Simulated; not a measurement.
Results of r²SCAN+rVV10 (PAW) for rutile PbO₂.

Numerical settings: plane-wave cutoff 560 eV, 12×12×16 k mesh (along the axes of the cell as run), Fermi–Dirac smearing 0.05 eV, scalar-relativistic PAW data made under PBE.

Response to compression and expansion:

Shape and atoms are relaxed at each volume.

| V (Å³/atom) | P (GPa) | smallest gap on the k mesh (eV) | c (Å) | a (Å) |
|---|---|---|---|---|
| 13.401 | 6.46 | 0.000 | 3.395 | 4.866 |
| 13.680 | 3.02 | 0.027 | 3.401 | 4.913 |
| 13.959 | 0.00 | 0.020 | 3.405 | 4.959 |
| 14.238 | -2.64 | 0.015 | 3.410 | 5.005 |
| 14.517 | -4.94 | 0.015 | 3.413 | 5.052 |

The gaps are smaller than the smearing and don't show that the crystal is a semiconductor at this level: bands can meet between the points of the k mesh. Their changes with volume are no trend to rely on. Spin–orbit coupling is not included.

The program is a first-principles code.
